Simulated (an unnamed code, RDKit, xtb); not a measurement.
# SO2F2: a search for the lowest isomer

Task: start from the formula SO2F2, draw up candidate structures, narrow them down in stages, and characterise the one that lies lowest at 298.15 K.

The funnel: GFN2-xTB relaxations, single points with a density functional, relaxations at r2SCAN-D4/def2-SVP, harmonic vibrations, and a last energy at a higher level. All values are calculated.

### 1 Possible bonding patterns

All bonding patterns within simple valence rules are listed by program: one Lewis structure each, at most two rings and one unusual centre or charged pair. O–O, O–halogen and N–halogen bonds and N–N–N chains are not drawn. That gives 1 candidate.

| label | SMILES | spin |
| --- | --- | --- |
| c116 | O=S(=O)(F)F | singlet |

Candidates are built by distance geometry, with a force field where one applies, in up to four conformers (letters a to d). 16 starts with atoms placed at random are added, to find patterns that the rules miss.

### 2 Search with GFN2-xTB

All 17 starts are relaxed the same way. One of them, c645 (atoms placed at random), in full:

start.xyz

```xyz
5
c645
F     -0.750790     0.753030     1.140110
F      1.233180    -1.373690     0.447580
O     -0.030240    -0.591390     0.166800
O     -0.576810    -0.820550     1.205130
S      1.098360    -0.883590    -1.078290
```

Started as:

```sh
$ xtb start.xyz --gfn 2 --opt
```

Standard output, shortened:

```text
* xtb version 6.7.1
[...]
          :  # basis functions                  26          :
[...]
          :  # electrons                        32          :
[...]
          :  Hamiltonian                  GFN2-xTB          :
[...]
          :  net charge                          0          :
          :  unpaired electrons                  0          :
[...]
   *** convergence criteria satisfied after 17 iterations ***
[...]
   *** GEOMETRY OPTIMIZATION CONVERGED AFTER 40 ITERATIONS ***
[...]
   *** convergence criteria satisfied after 3 iterations ***
[...]
         ::                     SUMMARY                     ::
         :::::::::::::::::::::::::::::::::::::::::::::::::::::
         :: total energy             -20.654177992387 Eh    ::
         :: gradient norm              0.000499478158 Eh/a0 ::
         :: HOMO-LUMO gap              2.093085317355 eV    ::
         ::.................................................::
         :: SCC energy               -20.680177746914 Eh    ::
         :: -> isotropic ES            0.043730416920 Eh    ::
         :: -> anisotropic ES         -0.003796523414 Eh    ::
         :: -> anisotropic XC         -0.014458529497 Eh    ::
         :: -> dispersion             -0.002329203999 Eh    ::
         :: repulsion energy           0.025999754526 Eh    ::
         :: add. restraining           0.000000000000 Eh    ::
         :: total charge              -0.000000000000 e     ::
         :::::::::::::::::::::::::::::::::::::::::::::::::::::
[...]
        16        2.0000           -0.4297094             -11.6930 (HOMO)
        17                         -0.3527900              -9.5999 (LUMO)
[...]
     #   Z          covCN         q      C6AA      α(0)
     1   9 F        0.890    -0.061     9.893     3.716
     2   9 F        0.786    -0.268    11.961     4.085
     3   8 O        1.111    -0.220    18.278     5.738
     4   8 O        1.149    -0.220    18.256     5.736
     5  16 S        1.653     0.769   113.485    17.934
[...]
     #   Z sym  total        # sym  WBO       # sym  WBO       # sym  WBO
 ---------------------------------------------------------------------------
     1   9 F    1.132 --     4 O    1.021
     2   9 F    1.134 --     5 S    1.022
     3   8 O    2.387 --     5 S    1.836     4 O    0.417
     4   8 O    1.859 --     1 F    1.021     3 O    0.417     5 S    0.401
     5  16 S    3.320 --     3 O    1.836     2 F    1.022     4 O    0.401
 ---------------------------------------------------------------------------
[...]
molecular dipole:
                 x           y           z       tot (Debye)
 q only:        1.365       0.165      -1.459
   full:        1.248       0.134      -1.275       4.549
molecular quadrupole (traceless):
[...]
          | TOTAL ENERGY              -20.654177992387 Eh   |
          | GRADIENT NORM               0.000499478158 Eh/α |
          | HOMO-LUMO GAP               2.093085317355 eV   |
           -------------------------------------------------
[...]
```

### 3 Distinct minima at GFN2-xTB

16 of the 17 relaxations converged; 6 ended on a minimum already found. 10 distinct structures remain:

```csv
label,start,SMILES after,spin,energy (kcal/mol),note
c063,random and drawn,O=S(=O)(F)F,singlet,0.0,
c850,random,[O][S]([F])[O][F] ‡,singlet,69.7,
c110,random,[O][S]([F])[O][F] ‡,singlet,70.5,
c186,random,FF.O=[S+][O-],singlet,116.9,fell apart
c061,random,[F].[F].[O][S][O] ‡,singlet,134.5,fell apart
c268,random,[F].[F].[O][S][O] ‡,singlet,134.8,fell apart
c181,random,O=[S+]F.[O-]F,singlet,138.1,fell apart
c693,random,[F].[O][O][S][F] ‡,singlet,161.6,fell apart
c501,random,FOF.O=S,singlet,203.7,fell apart
c406,random,[F][F].[O][O][S] ‡,singlet,221.0,fell apart
```

‡ marks the bonded skeleton alone, with all bonds drawn single: no Lewis structure was assigned that passes a check against the bond lengths.

### 4 Single points on the low minima

A choice of the minima (the low ones first, two conformers of a pattern at most, up to a cap) and the lowest that fell apart get a single point at r2SCAN-D4/def2-SVP on the tight-binding geometry, and one at HF/STO-3G for comparison. The lowest singlets are also tried as triplets at the same geometry (label ending in t). The first, c063:

input.yaml

```yaml
basis:
  gaussian:
    orbitals: def2-SVP
crystal:
  periodic: [false, false, false]
  atoms:
    - {symbol: F, position_ang: [-0.965433, 0.972196, -1.124513]}
    - {symbol: F, position_ang: [1.206381, 1.047876, -0.304852]}
    - {symbol: O, position_ang: [-0.512580, -0.014753, 1.057390]}
    - {symbol: O, position_ang: [0.308131, -1.102438, -1.017654]}
    - {symbol: S, position_ang: [-0.019788, 0.023949, -0.252571]}
scf:
  lower_state_search: off
hamiltonian:
  xc: {name: r2SCAN}
  dispersion: d4
```

Started as:

```sh
$ dft run input.yaml --threads 1 --pin off --max-ram 2610MiB --events-out events.jsonl --progress --plain --runs-dir runs
```

Standard output, shortened:

```text
Warning: RAYON_NUM_THREADS=1 ignored (pool sized by the plan → 1); use --threads N
Functional definition: r2SCAN
  name "r2SCAN"
[...]
787 factors; their error is unknown
[...]
mean field -20345.16079112 eV, -747.6708686285 hartree, gradient 1.7e-6 eV, S^2 0.000000; 0 other end points of the search recorded, 0 dependent functions left out
reference -20345.16079370 eV, -747.6708687233 hartree; 25, 25 occupied and 49, 49 virtual orbitals, 787 factors
Total energy: -20345.18356320 eV, -747.6717054869 hartree
Checks for a lower state left out: stability, starts, cluster_reference, orbital_swaps, neighbouring_geometries, increment
```

Wall time 4.5 s (1 thread of AMD EPYC (Zen 3), shared host).

Relative energies in kcal/mol, each column from its lowest structure that stays in one piece:

```csv
label,SMILES,spin,GFN2-xTB,HF/STO-3G,r2SCAN-D4/def2-SVP
c063,O=S(=O)(F)F,singlet,0.0,112.8,0.0
c850,[O][S]([F])[O][F] ‡,singlet,69.7,3.8,73.1
c110,[O][S]([F])[O][F] ‡,singlet,70.5,0.0,73.9
c186,FF.O=[S+][O-],singlet,116.9,40.3,99.8
c850t,[O][S]([F])[O][F] ‡,triplet,–,–,154.4
c063t,O=S(=O)(F)F,triplet,–,–,176.3
```

‡ marks the bonded skeleton alone, with all bonds drawn single: no Lewis structure was assigned that passes a check against the bond lengths.

### 5 Relaxing the best candidates

3 candidates are relaxed at r2SCAN-D4/def2-SVP (chosen among the lowest in one piece). The first, c063:

Edit input.yaml of step 4 so:

```diff
@@ -1,4 +1 @@
-basis:
-  gaussian:
-    orbitals: def2-SVP
 crystal:
@@ -11,6 +8,6 @@
     - {symbol: S, position_ang: [-0.019788, 0.023949, -0.252571]}
-scf:
-  lower_state_search: off
-hamiltonian:
-  xc: {name: r2SCAN}
-  dispersion: d4
+basis:
+  gaussian: {orbitals: def2-SVP}
+hamiltonian: {xc: r2scan, dispersion: d4}
+scf: {lower_state_search: off}
+relax: {f_tol: 0.003}
```

Started as:

```sh
$ dft run input.yaml --threads 1 --pin off --max-ram 2610MiB --events-out events.jsonl --progress --plain --runs-dir runs
```

Standard output, shortened:

```text
Warning: RAYON_NUM_THREADS=1 ignored (pool sized by the plan → 1); use --threads N
[...]
[... 2 set-up lines as earlier in the session ...]
[...]
787 factors; their error is unknown
[...]
mean field -20345.16079112 eV, -747.6708686285 hartree, gradient 9.8e-7 eV, S^2 0.000000; 0 other end points of the search recorded, 0 dependent functions left out
[...]
reference -20345.16079370 eV, -747.6708687233 hartree; 25, 25 occupied and 49, 49 virtual orbitals, 787 factors
relax step   1: F+E_penalty+E_count = -20345.18356062 eV  Δ(F+E_penalty+E_count) = +0.000e0 eV  max|allowed force component| = 2.378e0 eV/Å  Δτ_max = 0.0000 Å  (16 SCF iters, accepted)
[...]
relax step   5: F+E_penalty+E_count = -20345.26800340 eV  Δ(F+E_penalty+E_count) = -7.663e-5 eV  max|allowed force component| = 5.844e-3 eV/Å  Δτ_max = 0.0020 Å  (22 SCF iters, accepted)
[...]
relax step   6: F+E_penalty+E_count = -20345.26800445 eV  Δ(F+E_penalty+E_count) = -1.053e-6 eV  max|allowed force component| = 1.768e-3 eV/Å  Δτ_max = 0.0003 Å  (13 SCF iters, accepted)
Total energy: -20345.26800705 eV, -747.6748087412 hartree
Atom 0 at    -0.973947     0.961974    -1.122238 Å, force     0.001636    -0.000718     0.000967 eV/Å
Atom 1 at     1.211823     1.037993    -0.297423 Å, force    -0.001553    -0.000832    -0.000275 eV/Å
Atom 2 at    -0.523543     0.007900     1.084123 Å, force     0.000094    -0.000033     0.000320 eV/Å
Atom 3 at     0.321005    -1.111475    -1.050760 Å, force     0.000300    -0.000186    -0.000126 eV/Å
Atom 4 at    -0.018627     0.030438    -0.255902 Å, force    -0.000477     0.001768    -0.000886 eV/Å
Dipole moment:     0.018111     0.127371    -0.059628 e Å
Checks for a lower state left out: stability, starts, cluster_reference, orbital_swaps, neighbouring_geometries, increment
```

Wall time 28 s (1 thread of AMD EPYC (Zen 3), shared host).

Energy change by step (eV): 0.0000, -0.0618, -0.0833, -0.0844, -0.0844, -0.0844.

After the run. Bond lengths: F1–S5 1.591 Å, F2–S5 1.591 Å, O3–S5 1.432 Å, O4–S5 1.432 Å. Angles: F1–S5–F2 94.6°, F1–S5–O3 107.9°, F1–S5–O4 107.9°, F2–S5–O3 107.9°, F2–S5–O4 107.9°, O3–S5–O4 126.2°.

### 6 After refinement

```csv
label,spin,r2SCAN-D4/def2-SVP (kcal/mol),"r2SCAN-D4/def2-SVP, relaxed (kcal/mol)",time
c063,singlet,0.0,0.0,28 s
c850,singlet,73.1,71.0,53 s
c110,singlet,73.9,72.3,53 s
```

c063: Bond lengths: F1–S5 1.591 Å, F2–S5 1.591 Å, O3–S5 1.432 Å, O4–S5 1.432 Å. Angles: F1–S5–F2 94.6°, F1–S5–O3 107.9°, F1–S5–O4 107.9°, F2–S5–O3 107.9°, F2–S5–O4 107.9°, O3–S5–O4 126.2°.

c850: Bond lengths: F2–O4 1.431 Å, F1–S5 1.636 Å, O3–S5 1.451 Å, O4–S5 1.703 Å. Angles: F2–O4–S5 108.6°, F1–S5–O3 105.8°, F1–S5–O4 95.4°, O3–S5–O4 109.7°.

c110: Bond lengths: F1–O3 1.431 Å, F2–S5 1.636 Å, O3–S5 1.747 Å, O4–S5 1.449 Å. Angles: F1–O3–S5 101.8°, F2–S5–O3 85.0°, F2–S5–O4 108.2°, O3–S5–O4 108.3°.

### 7 Harmonic analysis of the finalists

The lowest few in one piece go on as finalists. Harmonic vibrations at r2SCAN-D4/def2-SVP test each finalist and give the zero-point energy and the thermal terms. The first, c063:

input.yaml

```yaml
basis:
  gaussian: {orbitals: def2-SVP}
crystal:
  periodic: [false, false, false]
  atoms:
    - {symbol: F, position_ang: [-0.973947, 0.961974, -1.122238]}
    - {symbol: F, position_ang: [1.211823, 1.037993, -0.297423]}
    - {symbol: O, position_ang: [-0.523543, 0.007900, 1.084123]}
    - {symbol: O, position_ang: [0.321005, -1.111475, -1.050760]}
    - {symbol: S, position_ang: [-0.018627, 0.030438, -0.255902]}
hamiltonian: {xc: {name: r2SCAN}, dispersion: d4}
scf: {lower_state_search: "off"}
phonons: {}
```

Started as:

```sh
$ dft run input.yaml --threads 1 --pin off --max-ram 2610MiB --events-out events.jsonl --progress --plain --runs-dir runs
```

Standard output, shortened:

```text
Warning: RAYON_NUM_THREADS=1 ignored (pool sized by the plan → 1); use --threads N
[... 2 set-up lines as earlier in the session ...]
[...]
787 factors; their error is unknown
[...]
mean field -20345.24527737 eV, -747.6739734408 hartree, gradient 1.2e-6 eV, S^2 0.000000; 0 other end points of the search recorded, 0 dependent functions left out
[...]
reference -20345.24527997 eV, -747.6739735363 hartree; 25, 25 occupied and 49, 49 virtual orbitals, 787 factors
[...]
787 factors; their error is unknown
mean field -20345.24523544 eV, -747.6739719001 hartree, gradient 2.1e-6 eV, S^2 0.000000; 0 other end points of the search recorded, 0 dependent functions left out
[...]
reference -20345.24523805 eV, -747.6739719956 hartree; 25, 25 occupied and 49, 49 virtual orbitals, 787 factors
[...]
787 factors; their error is unknown
[...]
mean field -20345.24494237 eV, -747.6739611298 hartree, gradient 2.8e-6 eV, S^2 0.000000; 0 other end points of the search recorded, 0 dependent functions left out
[...]
reference -20345.24494497 eV, -747.6739612254 hartree; 25, 25 occupied and 49, 49 virtual orbitals, 787 factors
Total energy: -20345.26800698 eV, -747.6748087385 hartree
Atom 0 at    -0.973947     0.961974    -1.122238 Å, force     0.001643    -0.000730     0.000963 eV/Å
Atom 1 at     1.211823     1.037993    -0.297423 Å, force    -0.001573    -0.000813    -0.000244 eV/Å
Atom 2 at    -0.523543     0.007900     1.084123 Å, force     0.000111    -0.000021     0.000309 eV/Å
Atom 3 at     0.321005    -1.111475    -1.050760 Å, force     0.000254    -0.000157    -0.000104 eV/Å
Atom 4 at    -0.018627     0.030438    -0.255902 Å, force    -0.000435     0.001721    -0.000923 eV/Å
Dipole moment:     0.018111     0.127372    -0.059627 e Å
Vibrations: 348.92 349.28 491.99 497.37 503.52 806.97 850.27 1239.10 1480.31 cm⁻¹, zero-point energy 0.407148 eV
Checks for a lower state left out: stability, starts, cluster_reference, orbital_swaps, neighbouring_geometries, increment
```

It took 2.2 min on 1 thread of AMD EPYC (Zen 3), shared host.

### 8 Thermal terms of the finalists

At 298.15 K and 1 atm, ideal gas, rigid rotor and harmonic oscillator:

```
label          SMILES     spin  point group  lowest mode (cm⁻¹)  zero-point (kcal/mol)  G − E (kcal/mol)
 c063     O=S(=O)(F)F  singlet          C2v                 349                    9.4              -7.7
 c850  [O-][S@+](F)OF  singlet           C1                  91                    7.3             -11.5
 c110  [O-][S@+](F)OF  singlet           C1                 102                    7.4             -11.4
```

Chiral structures get −RT ln 2 for their mirror image.

### 9 The final energy

Single points at CCSD(T)/def2-TZVP on the refined geometries decide the order.

c063, CCSD(T)/def2-TZVP:

input.yaml

```yaml
crystal:
  periodic: [false, false, false]
  atoms:
    - symbol: F
      position_ang: [-0.973947, 0.961974, -1.122238]
    - symbol: F
      position_ang: [1.211823, 1.037993, -0.297423]
    - symbol: O
      position_ang: [-0.523543, 0.007900, 1.084123]
    - symbol: O
      position_ang: [0.321005, -1.111475, -1.050760]
    - symbol: S
      position_ang: [-0.018627, 0.030438, -0.255902]
basis:
  gaussian: {orbitals: def2-TZVP}
correlation: {method: ccsd_t, frozen_orbitals: {S: 5, O: 1, F: 1}}
```

Started as:

```sh
$ dft run input.yaml --threads 1 --pin off --max-ram 2610MiB --events-out events.jsonl --progress --plain --runs-dir runs
```

Standard output, shortened:

```text
Warning: RAYON_NUM_THREADS=1 ignored (pool sized by the plan → 1); use --threads N
Functional definition: HF
  name "HF"
[...]
1061 factors; integrals over basis functions are off by at most 1.0e-3 eV
[...]
mean field -20306.70827598 eV, -746.2577647611 hartree, gradient 6.9e-6 eV, S^2 0.000000; 0 other end points of the search recorded, 0 dependent functions left out
9 core orbitals not correlated: weight in the atoms' cores, before any rotation towards them, 1.000 or more for the frozen orbitals, at most 0.000 for the correlated occupied ones
reference -20306.70827598 eV, -746.2577647611 hartree; 16, 16 occupied and 136, 136 virtual orbitals, 1061 factors
second order -31.70666988 eV of doubles, -0.00000000 eV of singles
cycle   1  -30.41807520 eV  change     1.3e0 eV  update   1.4e-1
[...]
cycle   9  -31.39912918 eV  change   -2.2e-5 eV  update   1.7e-5
perturbative correction -1.27504760 eV, -0.0468571350 hartree
Total energy: -20339.38245277 eV, -747.4585186106 hartree
```

Wall time 3.4 min (1 thread of AMD EPYC (Zen 3), shared host); peak memory 1.4 GiB.

### 10 c850 at CCSD(T)/def2-TZVP

input.yaml

```yaml
crystal:
  periodic: [false, false, false]
  atoms:
    - {symbol: F, position_ang: [-0.823516, 0.563766, 0.687036]}
    - {symbol: F, position_ang: [1.800024, 0.798739, -0.429962]}
    - {symbol: O, position_ang: [-0.641408, 0.371091, -1.763245]}
    - {symbol: O, position_ang: [1.225935, -0.492248, -0.202658]}
    - {symbol: S, position_ang: [-0.436906, -0.418308, -0.563460]}
basis:
  gaussian:
    orbitals: def2-TZVP
magnetization:
  spin_polarized: false
  initial_magnetization: 0
correlation:
  method: ccsd_t
  frozen_orbitals: {S: 5, O: 1, F: 1}
```

Started as:

```sh
$ dft run input.yaml --threads 1 --pin off --max-ram 2610MiB --events-out events.jsonl --progress --plain --runs-dir runs
```

Standard output, shortened:

```text
Warning: RAYON_NUM_THREADS=1 ignored (pool sized by the plan → 1); use --threads N
[... 2 set-up lines as earlier in the session ...]
[...]
1061 factors; integrals over basis functions are off by at most 1.0e-3 eV
[...]
mean field -20302.40160975 eV, -746.0994976961 hartree, gradient 1.7e-6 eV, S^2 0.000000; 0 other end points of the search recorded, 0 dependent functions left out; unrestricted orbitals would lower it
9 core orbitals not correlated: weight in the atoms' cores, before any rotation towards them, 1.000 or more for the frozen orbitals, at most 0.000 for the correlated occupied ones
reference -20302.40160975 eV, -746.0994976961 hartree; 16, 16 occupied and 136, 136 virtual orbitals, 1061 factors
second order -31.82756958 eV of doubles, -0.00000000 eV of singles
cycle   1  -30.64443234 eV  change     1.2e0 eV  update   1.6e-1
[...]
cycle  13  -31.79869288 eV  change   -2.3e-6 eV  update   5.8e-6
perturbative correction -1.38287509 eV, -0.0508197223 hartree
Total energy: -20335.58317772 eV, -747.3188978279 hartree
```

Run time: 3.9 min. Hardware: 1 thread of AMD EPYC (Zen 3), shared host; peak memory 1.4 GiB.

For c850 the log finds that unrestricted orbitals lie lower, so the closed-shell energies there are doubtful.

### 11 Free energies and the winner

Energies in kcal/mol from c063; G adds the thermal terms to the CCSD(T)/def2-TZVP energy. The columns left of the relaxed level are at the tight-binding geometries.

| label | SMILES | spin | GFN2-xTB | HF/STO-3G | r2SCAN-D4/def2-SVP | r2SCAN-D4/def2-SVP, relaxed | HF/def2-TZVP | MP2/def2-TZVP | CCSD(T)/def2-TZVP | G | share at equilibrium | T1 |
| --- | --- | --- | --- | --- | --- | --- | --- | --- | --- | --- | --- | --- |
| c063 | O=S(=O)(F)F | singlet | 0.0 | 0.0 | 0.0 | 0.0 | 0.0 | 0.0 | 0.0 | 0.0 | 100.0 % | 0.016 |
| c850 | [O-][S@+](F)OF | singlet | 69.7 | -109.0 | 73.1 | 71.0 | 99.3 | 96.5 | 87.6 | 83.8 | < 0.1 % | 0.019 |
| c110 | [O-][S@+](F)OF | singlet | 70.5 | -112.8 | 73.9 | 72.3 | 101.3 | 97.6 | 88.6 | 84.9 | < 0.1 % | 0.019 |

Lowest found: c063, `O=S(=O)(F)F`, a singlet of point group C2v. Bond lengths: F1–S5 1.591 Å, F2–S5 1.591 Å, O3–S5 1.432 Å, O4–S5 1.432 Å. Angles: F1–S5–F2 94.6°, F1–S5–O3 107.9°, F1–S5–O4 107.9°, F2–S5–O3 107.9°, F2–S5–O4 107.9°, O3–S5–O4 126.2°.

```xyz
5

F    -0.9739    0.9620   -1.1222
F     1.2118    1.0380   -0.2974
O    -0.5235    0.0079    1.0841
O     0.3210   -1.1115   -1.0508
S    -0.0186    0.0304   -0.2559
```

### 12 Density, orbitals and dipole (PBE0/def2-TZVPD)

input.yaml

```yaml
crystal:
  periodic: [false, false, false]
  atoms:
    - symbol: F
      position_ang: [-0.973947, 0.961974, -1.122238]
    - symbol: F
      position_ang: [1.211823, 1.037993, -0.297423]
    - symbol: O
      position_ang: [-0.523543, 0.007900, 1.084123]
    - symbol: O
      position_ang: [0.321005, -1.111475, -1.050760]
    - symbol: S
      position_ang: [-0.018627, 0.030438, -0.255902]
basis:
  gaussian: {orbitals: def2-TZVPD}
hamiltonian: {xc: {name: PBE0}}
output: {forces: true, orbitals: {seedname: orbitals}}
```

Started as:

```sh
$ dft run input.yaml --threads 1 --pin off --max-ram 2610MiB --events-out events.jsonl --progress --plain --runs-dir runs
```

Standard output, shortened:

```text
Warning: RAYON_NUM_THREADS=1 ignored (pool sized by the plan → 1); use --threads N
Functional definition: PBE0
  name "PBE0"
[...]
1077 factors; their error is unknown
[...]
mean field -20354.28859730 eV, -748.0063093186 hartree, gradient 1.4e-5 eV, S^2 0.000000; 0 other end points of the search recorded, 0 dependent functions left out
[...]
reference -20354.28863780 eV, -748.0063108066 hartree; 25, 25 occupied and 181, 181 virtual orbitals, 1077 factors
Total energy: -20354.28863780 eV, -748.0063108066 hartree
Atom 0 at    -0.973947     0.961974    -1.122238 Å, force     0.937583    -0.975382     0.882239 eV/Å
Atom 1 at     1.211823     1.037993    -0.297423 Å, force    -1.224821    -1.050621     0.066280 eV/Å
Atom 2 at    -0.523543     0.007900     1.084123 Å, force     0.734235    -0.054246    -1.940009 eV/Å
Atom 3 at     0.321005    -1.111475    -1.050760 Å, force    -0.514337     1.600685     1.216133 eV/Å
Atom 4 at    -0.018627     0.030438    -0.255902 Å, force     0.067340     0.479564    -0.224643 eV/Å
Dipole moment:     0.020589     0.144854    -0.067812 e Å
```

It took 22 s on 1 thread of AMD EPYC (Zen 3), shared host; peak memory 0.46 GiB.

[end of part 1 of 2]
